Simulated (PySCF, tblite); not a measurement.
# C3H6: protonation, part 2 of 2

tblite 0.8.0 and PySCF 2.14.0. Atoms count from 0. The steps go on from the part before.

### Step 13. Single point (C₃H₇+): wB97X-D3(BJ)/def2-TZVP

Geometry: PBE0-D3(BJ)/def2-SVP.

The job: settings as JSON, then the geometry in Å.

```
{"job": {"kind": "sp", "xc": "wB97X", "basis": "def2-TZVP", "d3": "d3bj", "grid": 2}, "charge": 1, "multiplicity": 1}
C      1.375260     0.188539    -0.295263
C      0.179508     0.042138     0.479327
C     -1.168956     0.090972    -0.000716
H      1.237083     0.335073    -1.372289
H      2.050568    -0.665588    -0.066181
H      0.311290    -0.125017     1.561585
H     -1.735733     0.820278     0.620108
H     -1.292287     0.272664    -1.074168
H     -1.662143    -0.857251     0.317276
H      1.956908     1.022717     0.162791
```

Log:

```text
coarse grid: 7600 points
cycle   1  E = -118.2868975299  dE =  5.419e-01  |g| = 3.498e-01  |ddm| = 1.994e+00
cycle   2  E = -118.3111068757  dE = -2.421e-02  |g| = 2.512e-01  |ddm| = 4.525e-01
cycle   3  E = -118.3259057203  dE = -1.480e-02  |g| = 2.876e-02  |ddm| = 1.576e-01
cycle   4  E = -118.3261527349  dE = -2.470e-04  |g| = 7.995e-03  |ddm| = 6.532e-02
cycle   5  E = -118.3261704364  dE = -1.770e-05  |g| = 2.300e-03  |ddm| = 1.062e-02
cycle   6  E = -118.3261723902  dE = -1.954e-06  |g| = 6.145e-04  |ddm| = 5.039e-03
final grid: 71232 points
cycle   7  E = -118.3150127539  dE = -2.899e-05  |g| = 1.851e-03  |ddm| = 2.659e-02
cycle   8  E = -118.3150133966  dE = -6.427e-07  |g| = 8.862e-04  |ddm| = 2.286e-03
cycle   9  E = -118.3150135667  dE = -1.701e-07  |g| = 1.711e-04  |ddm| = 6.376e-04
cycle  10  E = -118.3150135761  dE = -9.437e-09  |g| = 2.301e-05  |ddm| = 1.659e-04
converged SCF energy = -118.3150135761
```

It took 2.4 s on 1 thread of Arm Neoverse V2, shared host; peak memory 0.55 GiB.

### Step 14. Single point (C3H6): wB97X-D3(BJ)/def2-TZVP in ethanol

Geometry: PBE0-D3(BJ)/def2-SVP.

The job: settings as JSON, then the geometry in Å.

```
{"job": {"kind": "sp", "xc": "wB97X", "basis": "def2-TZVP", "d3": "d3bj", "grid": 2, "solvent": "ethanol"}, "charge": 0, "multiplicity": 1}
C      1.359450     0.089744    -0.267950
C      0.282224    -0.107817     0.493339
C     -1.133897    -0.006241     0.032615
H      1.269466     0.350766    -1.327903
H      2.370790    -0.001792     0.137199
H      0.428590    -0.367665     1.549922
H     -1.684220     0.758100     0.606771
H     -1.197152     0.254715    -1.034220
H     -1.670809    -0.957404     0.186478
```

Log:

```text
final grid: 65856 points
cycle   1  E = -118.0166016701  dE = -1.565e-04  |g| = 7.560e-03  |ddm| = 7.910e-02
cycle   2  E = -118.0166212843  dE = -1.961e-05  |g| = 4.294e-03  |ddm| = 2.420e-02
cycle   3  E = -118.0166268131  dE = -5.529e-06  |g| = 1.198e-03  |ddm| = 5.582e-03
cycle   4  E = -118.0166277915  dE = -9.785e-07  |g| = 4.781e-04  |ddm| = 5.721e-03
cycle   5  E = -118.0166278764  dE = -8.483e-08  |g| = 1.241e-04  |ddm| = 6.641e-04
cycle   6  E = -118.0166278849  dE = -8.518e-09  |g| = 2.510e-05  |ddm| = 2.757e-04
converged SCF energy = -118.0166278849
```

Wall time 2.2 s (1 thread of Arm Neoverse V2, shared host); peak memory 0.57 GiB.

### Step 15. Single point (C3H7+): wB97X-D3(BJ)/def2-TZVP in ethanol

Geometry: PBE0-D3(BJ)/def2-SVP.

The job: settings as JSON, then the geometry in Å.

```
{"job": {"kind": "sp", "xc": "wB97X", "basis": "def2-TZVP", "d3": "d3bj", "grid": 2, "solvent": "ethanol"}, "charge": 1, "multiplicity": 1}
C      1.375260     0.188539    -0.295263
C      0.179508     0.042138     0.479327
C     -1.168956     0.090972    -0.000716
H      1.237083     0.335073    -1.372289
H      2.050568    -0.665588    -0.066181
H      0.311290    -0.125017     1.561585
H     -1.735733     0.820278     0.620108
H     -1.292287     0.272664    -1.074168
H     -1.662143    -0.857251     0.317276
H      1.956908     1.022717     0.162791
```

Log:

```text
final grid: 71232 points
cycle   1  E = -118.4131340631  dE = -4.418e-04  |g| = 1.269e-02  |ddm| = 1.237e-01
cycle   2  E = -118.4131723986  dE = -3.834e-05  |g| = 7.483e-03  |ddm| = 3.345e-02
cycle   3  E = -118.4131871262  dE = -1.473e-05  |g| = 1.399e-03  |ddm| = 6.558e-03
cycle   4  E = -118.4131881998  dE = -1.074e-06  |g| = 3.034e-04  |ddm| = 5.338e-03
cycle   5  E = -118.4131882459  dE = -4.605e-08  |g| = 1.049e-04  |ddm| = 6.878e-04
cycle   6  E = -118.4131882507  dE = -4.839e-09  |g| = 2.256e-05  |ddm| = 1.702e-04
converged SCF energy = -118.4131882507
```

Run time: 2.7 s. Hardware: 1 thread of Arm Neoverse V2, shared host; peak memory 0.6 GiB.

### Step 16. Protonation: wB97X-D3(BJ)/def2-TZVP

This step combines the energies above: geometries from PBE0-D3(BJ)/def2-SVP, zero-point and thermal terms from PBE0-D3(BJ)/def2-SVP.

The job: settings as JSON, then the geometry in Å.

```
{"job": {"kind": "pa", "geom": {"xc": "PBE0", "basis": "def2-SVP", "d3": "d3bj", "grid": 1}, "hess": 1, "level": {"xc": "wB97X", "basis": "def2-TZVP", "d3": "d3bj", "solvents": ["ethanol"]}}, "charge": 0, "multiplicity": 1}
C      1.359450     0.089744    -0.267950
C      0.282224    -0.107817     0.493339
C     -1.133897    -0.006241     0.032615
H      1.269466     0.350766    -1.327903
H      2.370790    -0.001792     0.137199
H      0.428590    -0.367665     1.549922
H     -1.684220     0.758100     0.606771
H     -1.197152     0.254715    -1.034220
H     -1.670809    -0.957404     0.186478
```

Output (the driver's rows laid out field by field):

```text
protonation site by site, wB97X-D3(BJ)/def2-TZVP // PBE0-D3(BJ)/def2-SVP

row 1
  formula                 C3H7
  charge                  1
  multiplicity            1
  smiles                  C[CH+]C
  kept                    yes
  pieces                  1
  point_group             C2
  atom                    0
  element                 C
  faults                  imaginary_mode
  electronic              789.78
  enthalpy                771.73
  free_energy             743.26
  solution                ethanol 994.65
  share_gas               1.0
  share_solution          ethanol 1.0
```

Wall time 2.6 min (1 thread of Arm Neoverse V2, shared host); peak memory 0.6 GiB.

Energy given off on adding a proton (kJ/mol, gas phase, 298 K for the thermal columns):

```csv
site,product,electronic,enthalpy,free energy
C0,C[CH+]C,789.8,771.7,743.3
```

Free energies in a continuum (kJ/mol, same sign; the bare proton is left unsolvated, so these are no solution acidities or basicities): ethanol: C0 994.6.

The driver flags rows whose values are rough: an imaginary mode (C0).

### Step 17. Summary of results

What follows sums up all 2 parts.

| quantity | value |
| --- | --- |
| strongest single infrared mode (GFN2-xTB) | 3053 cm⁻¹, 69 km/mol |
| zero-point energy (GFN2-xTB) | 49.1 kcal/mol |
| point group | Cs |
| rotational constants (main isotopes) | 46.71, 9.28, 8.13 GHz |
| proton affinity (−ΔH), C0 (wB97X-D3(BJ)/def2-TZVP) | 771.7 kJ/mol |

In words: No mode is imaginary among the 21: a minimum at this level. The strongest single mode, at 3053 cm⁻¹, moves mainly H5. Unscaled tight-binding wavenumbers are off by several per cent, some by more. Its intensities can rank the bands wrongly. The optimisation took 2 steps and gained 0.035 eV; among the close pairs (by a distance rule), C0–H3 changed most, from 1.078 to 1.095 Å (PBE0/def2-SVP). The proton affinity (−ΔH) at C0 is 771.7 kJ/mol at wB97X-D3(BJ)/def2-TZVP; zero-point and thermal terms move it by -18.1 kJ/mol from the electronic value. The driver flags rows whose values are rough: an imaginary mode (C0).
